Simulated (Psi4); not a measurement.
# PH2 (SMILES [PH2]) at UB3LYP/cc-pVTZ (sweep point 3)

Aim: the vertical ionisation energy of PH2 at UB3LYP/cc-pVTZ (sweep point 3), from 2 runs. 

Program for the calculation: Psi4 1.11.

## 1. The structure to begin with

PH2: 3 atoms, total charge 0, spin state doublet. SMILES: `[PH2]`. The coordinates come from a GFN2-xTB relaxation.

Bond lengths: P1–H2 1.392 Å, P1–H3 1.392 Å. Angles: H2–P1–H3 91.4°.

## 2. The energy at UB3LYP/cc-pVTZ (sweep point 3)

The input, job.inp:

```
memory 1.6 GB

molecule geom {
  0 2
  P      0.514470    -0.302750     0.252680
  H      0.111510     1.027360     0.172420
  H     -0.625980    -0.724620    -0.425100
  symmetry c1
}

set basis cc-pVTZ
set reference uks
set puream true
set scf_type pk
set dft_radial_points 99
set dft_spherical_points 590
set maxiter 150

E = energy("b3lyp")
print_variables()
```

Run with:

```sh
psi4 -n 1 job.inp job.out
```

job.out:

```text
[...]
  Running in c1 symmetry.
[...]
  Nuclear repulsion =   11.669271134122123
[...]
  Multiplicity = 2
[...]
  Nalpha       = 9
  Nbeta        = 8
[...]
    Number of basis functions: 62
[...]
   @UKS iter   1:  -342.50268491193691   -2.61741e-01   4.63592e-03 DIIS/ADIIS
[...]
   @UKS iter   7:  -342.54030014557725   -2.20426e-08   3.38233e-07 DIIS
[...]
   @S^2 Observed:                7.548526267E-01
[...]
    Orbital Energies [Eh]
    ---------------------
    Alpha Occupied:
       1A    -77.099268     2A     -6.563491     3A     -4.730622
       4A     -4.723609     5A     -4.720501     6A     -0.644621
       7A     -0.394574     8A     -0.313604     9A     -0.251540
    Alpha Virtual:
      10A      0.024432    11A      0.035778    12A      0.179728
      13A      0.183797    14A      0.251122    15A      0.251188
      16A      0.258102    17A      0.263991    18A      0.273107
      19A      0.352676    20A      0.415104    21A      0.514412
      22A      0.591936    23A      0.781359    24A      0.824202
      25A      0.849358    26A      0.893919    27A      1.040867
[...]
  @UKS Final Energy:  -342.54030014557725
   => Energetics <=
    Nuclear Repulsion Energy =             11.6692711341221234
    One-Electron Energy =                -496.1172810685071681
    Two-Electron Energy =                 161.2116515534446535
    DFT Exchange-Correlation Energy =     -19.3039417646367966
    Empirical Dispersion Energy =           0.0000000000000000
    VV10 Nonlocal Energy =                  0.0000000000000000
    Total Energy =                       -342.5403001455771914
[...]
 Multipole Moments:
 ------------------------------------------------------------------------------------
     Multipole            Electronic (a.u.)      Nuclear  (a.u.)        Total (a.u.)
 ------------------------------------------------------------------------------------
 L = 1.  Multiply by 2.5417464519 to convert [e a0] to [Debye]
 Dipole X            :          1.3429753           -1.5599025           -0.2169272
 Dipole Y            :         -0.7133760            0.8286003            0.1152243
 Dipole Z            :         -0.0000000            0.0000000            0.0000000
 Magnitude           :                                                    0.2456299
[...]
```

Wall time 9 s (1 thread of Intel Xeon Platinum 8259CL at 2.50GHz (Skylake/Cascade Lake), shared host); peak memory 0.73 GiB.

## 3. The singlet cation, same level

The input, h2p.inp:

```
memory 1600 MB

molecule geom {
  1 1
  P      0.514470    -0.302750     0.252680
  H      0.111510     1.027360     0.172420
  H     -0.625980    -0.724620    -0.425100
  symmetry c1
}

set {
  basis cc-pVTZ
  puream true
  scf_type pk
  dft_radial_points 99
  dft_spherical_points 590
}

E, wfn = energy("b3lyp", return_wfn=True)
```

Run with:

```sh
psi4 -n 1 h2p.inp h2p.out
```

h2p.out:

```text
[...]
  Running in c1 symmetry.
[...]
  Nuclear repulsion =   11.669271134122123
[...]
  Multiplicity = 1
[...]
  Nalpha       = 8
  Nbeta        = 8
[...]
    Number of basis functions: 62
[...]
   @RKS iter   1:  -342.16911071156665    7.18333e-02   2.52594e-03 DIIS/ADIIS
[...]
   @RKS iter   6:  -342.17528239126500   -2.99819e-08   2.48215e-07 DIIS
[...]
    Orbital Energies [Eh]
    ---------------------
    Doubly Occupied:
       1A    -77.485053     2A     -6.940894     3A     -5.111570
       4A     -5.098072     5A     -5.094824     6A     -0.956178
       7A     -0.698124     8A     -0.617633
[...]
  @RKS Final Energy:  -342.17528239126500
   => Energetics <=
    Nuclear Repulsion Energy =             11.6692711341221234
    One-Electron Energy =                -490.1057550061613028
    Two-Electron Energy =                 155.3268257312490164
    DFT Exchange-Correlation Energy =     -19.0656242504748299
    Empirical Dispersion Energy =           0.0000000000000000
    VV10 Nonlocal Energy =                  0.0000000000000000
    Total Energy =                       -342.1752823912650001
[...]
 Multipole Moments:
 ------------------------------------------------------------------------------------
     Multipole            Electronic (a.u.)      Nuclear  (a.u.)        Total (a.u.)
 ------------------------------------------------------------------------------------
 L = 1.  Multiply by 2.5417464519 to convert [e a0] to [Debye]
 Dipole X            :          1.1704706           -1.5599025           -0.3894319
 Dipole Y            :         -0.6217404            0.8286003            0.2068599
 Dipole Z            :          0.0000000            0.0000000            0.0000000
 Magnitude           :                                                    0.4409628
[...]
```

Wall time 6.6 s (1 thread of Intel Xeon Platinum 8259CL at 2.50GHz (Skylake/Cascade Lake), shared host); peak memory 0.73 GiB.

## 4. Summary of results

At UB3LYP/cc-pVTZ (sweep point 3):

| quantity | value |
| --- | --- |
| doublet PH2: total energy | -342.54030 Eh |
| doublet PH2: dipole moment | 0.62 D |
| doublet PH2: HOMO energy (highest over α and β) | -6.84 eV |
| doublet PH2: LUMO energy (lowest over α and β) | -3.45 eV |
| doublet PH2: ⟨S²⟩ | 0.755 |
| singlet cation: total energy | -342.17528 Eh |
| singlet cation: HOMO energy | -16.81 eV |
| singlet cation: LUMO energy | -12.97 eV |
| singlet cation: HOMO–LUMO gap | 3.84 eV |
| vertical ionisation energy (to the singlet cation) | 9.933 eV |

In words: The vertical ionisation energy comes to 9.93 eV (229 kcal/mol). Only the singlet of the ionised species was computed; a triplet could lie lower.
